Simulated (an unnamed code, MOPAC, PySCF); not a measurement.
Gas-phase reaction in SMILES: C1CS1 → [CH-]1CS1 + H+

Wanted: gas-phase deprotonation energy (enthalpy at 298 K), in kcal/mol. Set-up: no spin-orbit coupling; non-relativistic; 6-31G* and kin with 6d, 5d where marked; dispersion terms only where a functional's name holds one. Ab initio and DFT rows: single points at B3LYP-D3(BJ) geometries (unnamed code), with unscaled harmonic terms from B3LYP/6-31G* (unnamed code) at its own minima. Semi-empirical rows: MOPAC heats of formation at their own minima for 298 K, the proton's as measured. Anions need diffuse functions, which STO-3G, LANL2DZ, def2-SVP, cc-pVDZ and Pople sets without + lack.

| species | coefficient | E at PBE/6-31G* (unnamed code), Eh | E at M06-2X/def2-TZVPD (PySCF), Eh | H(298 K) - E, kcal/mol | heat of formation at AM1 (MOPAC), kcal/mol |
|---|---|---|---|---|---|
| C1CS1 | -1 | -476.48537 | -476.77192 | 37.46 | 30.70 |
| [CH-]1CS1 | +1 | -475.82544 | -476.13096 | 27.97 | 56.55 |
| H+ | +1 | 0.00000 | 0.00000 | 1.48 | 365.69 |

 1 Eh = 627.5095 kcal/mol.

**Question.** Work the quantity out at each level.

**Answer.** 
- PBE/6-31G*: the sum of coefficient times E is 0.65993 Eh, or 414.11 kcal/mol; the thermal terms add -8.01. Result: 406.1 kcal/mol.
- M06-2X/def2-TZVPD: the sum of coefficient times E is 0.64096 Eh, or 402.21 kcal/mol; the thermal terms add -8.01. Result: 394.2 kcal/mol.
- AM1: the sum of coefficient times heat of formation is 391.54 kcal/mol; it needs no thermal term.
